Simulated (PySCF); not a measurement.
# SiH3 (silyl radical): UB3LYP/SBKJC (core potential)

Aim: the energy change on altering one bond length of SiH3 (silyl radical) at UB3LYP/SBKJC (core potential), from 2 runs. Input form: a Python script.

The results are computed with PySCF 2.14.0.

11 further runs of the same task are left out: 1 that didn't finish, 10 set aside as unsound or not needed.

### Step 1. The system as given

The species is SiH3 (4 atoms), meant as a doublet with charge 0. SMILES: `[SiH3]`. The coordinates come from a GFN2-xTB relaxation.

Bond lengths: Si1–H2 1.449 Å, Si1–H3 1.449 Å, Si1–H4 1.448 Å. Angles: H2–Si1–H3 115.4°, H2–Si1–H4 115.4°, H3–Si1–H4 115.3°.

### Step 2. The energy at UB3LYP/SBKJC (core potential)

The input, run.py:

```python
# [SiH3]
from pyscf import gto, dft

system = gto.M(
    atom='''
Si     0.390342    -0.035716    -0.217489
H      1.109477     1.250583     2.089357
H     -0.368421    -2.648621     0.081995
H     -1.131398     1.433754    -1.953863
''',
    max_memory=1860,
    verbose=3,
    unit='bohr',
    basis='sbkjc',
    ecp={'Si': 'sbkjc'},
    spin=1,
)

mf = dft.UKS(system)
mf.xc = 'b3lyp'
mf.conv_tol = 1e-10
mf.grids.level = 5
mf.kernel()
if not mf.converged:
    mf = mf.newton().run(mf.mo_coeff, mf.mo_occ)

etot = mf.e_tot
print('E(%s) = %.9f' % ('B3LYP', etot))
```

On the command line:

```bash
$ OMP_NUM_THREADS=1 python run.py
```

What it wrote:

```text
converged SCF energy = -5.57310968550959  <S^2> = 0.75181507  2S+1 = 2.0018142
E(B3LYP) = -5.573109686
```

It took 3.3 s on 1 thread of Intel Xeon Platinum 8259CL at 2.50GHz (Skylake/Cascade Lake), shared host; peak memory 0.18 GiB.

### Step 3. The distorted shape

The input, calc.py:

```python
from pyscf import gto, dft

mol = gto.M(
    atom='''
Si   0.850750  -0.640963   0.619961
H    1.231300   0.039717   1.840691
H    0.449230  -2.023653   0.778441
H   -0.598710   0.758710  -1.033940
''',
    basis='sbkjc',
    max_memory=1860,
    spin=1,
    ecp={'Si': 'sbkjc'},
    verbose=3,
)

myscf = dft.UKS(mol)
myscf.xc = 'b3lyp'
myscf.conv_tol = 1e-10
myscf.grids.level = 5
myscf.kernel()
if not myscf.converged:
    myscf = myscf.newton().run(myscf.mo_coeff, myscf.mo_occ)

e_final = myscf.e_tot
print('Final energy', e_final)
```

On the command line:

```bash
$ OMP_NUM_THREADS=1 python calc.py
```

What it wrote:

```text
converged SCF energy = -5.4700219139966  <S^2> = 0.82907364  2S+1 = 2.0775694
Final energy -5.470021913996602
```

It took 5.7 s on 1 thread of Intel Xeon Platinum 8259CL at 2.50GHz (Skylake/Cascade Lake), shared host; peak memory 0.18 GiB.

### Step 4. What came out

At UB3LYP/SBKJC (core potential):

| quantity | value |
| --- | --- |
| first shape: total energy | -5.57311 Eh |
| first shape: dipole moment | 0.40 D |
| first shape: HOMO energy (highest over α and β) | -5.67 eV |
| first shape: LUMO energy (lowest over α and β) | -2.59 eV |
| first shape: ⟨S²⟩ | 0.752 |
| distorted shape: total energy | -5.47002 Eh |
| distorted shape: dipole moment | 1.46 D |
| distorted shape: HOMO energy (highest over α and β) | -5.91 eV |
| distorted shape: LUMO energy (lowest over α and β) | -3.31 eV |
| distorted shape: ⟨S²⟩ | 0.829 |
| energy change with the Si1–H4 bond stretched from 1.448 to 2.607 Å | 2.805 eV |

With the Si1–H4 bond stretched from 1.448 to 2.607 Å the energy rises by 2.81 eV (65 kcal/mol). The first shape isn't relaxed at this level, so the change isn't measured from a minimum. Mulliken charges (first shape) run from -0.05 on H2 to +0.15 on Si1; they depend strongly on the basis. Mulliken charges (distorted shape) run from -0.05 on H2 to +0.12 on Si1.
